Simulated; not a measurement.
Species: C$_{3}$H$_{2}$F$_{3}$, net charge 0, doublet state. SMILES: F/C=C/[C](F)F
Geometry: optimised at B3LYP-D3(BJ)/def2-TZVP.

Wanted: enthalpy of formation at 298 K, in kcal/mol. Conventions: no spin-orbit coupling; no dispersion term unless named; UHF or UKS for open shells; non-relativistic. First-principles rows: single points at B3LYP-D3(BJ) geometries, with unscaled harmonic terms from B3LYP/6-31G* at its own minima, enthalpies of formation by atomisation with measured atoms.

| species | coefficient | E at B3LYP/STO-3G, Eh | E at wB97X-V/def2-TZVPD, Eh | H(298 K) - E, kcal/mol |
|---|---|---|---|---|
| F/C=C/[C](F)F | +1 | -409.17528 | -415.01383 | 31.99 |
| C atom | -3 | -37.35240 | -37.84665 | - |
| F atom | -3 | -98.26898 | -99.73522 | - |
| H atom | -2 | -0.46753 | -0.50049 | - |

The atoms take no thermal term, since their enthalpies of formation at 0 K are used: the result is the sum of coefficient times E, plus the molecule's thermal term, plus number times (enthalpy of formation minus H(298) - H(0)) over the atoms. Measured values of the atoms (G2/97 table in ASE), kcal/mol:

```
atom  number  enthalpy of formation of the gas at 0 K  H(298) - H(0) of the element's standard state
----  ------  ---------------------------------------  ---------------------------------------------
C          3                                   169.98                                           0.25
F          3                                    18.47                                           1.05
H          2                                    51.63                                           1.01
```

 1 Eh = 627.5095 kcal/mol.

Q: Work the quantity out at each level.

A: 
- B3LYP/STO-3G: the sum of coefficient times E is -1.37608 Eh, or -863.50 kcal/mol; the thermal terms add 31.99; the atoms' measured terms add 662.69. Result: -168.8 kcal/mol.
- wB97X-V/def2-TZVPD: the sum of coefficient times E is -1.26724 Eh, or -795.21 kcal/mol; the thermal terms add 31.99; the atoms' measured terms add 662.69. Result: -100.5 kcal/mol.
